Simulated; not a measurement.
# fcc Pd

The numbers are results of PBE (PAW), not measurements.

Run with plane-wave cutoff 500 eV, 20×20×1 k mesh (along the axes of the cell as run), Fermi–Dirac smearing 0.1 eV, scalar-relativistic PAW data made under PBE.

Cell: relaxed at this level.

- surface energy of the (100) face = 1.55 J/m²
- work function of the (100) face = 5.07 eV

The slab of 8 atoms is relaxed and unreconstructed.

Cost on a shared machine: about 10 core-minutes (a rough figure).
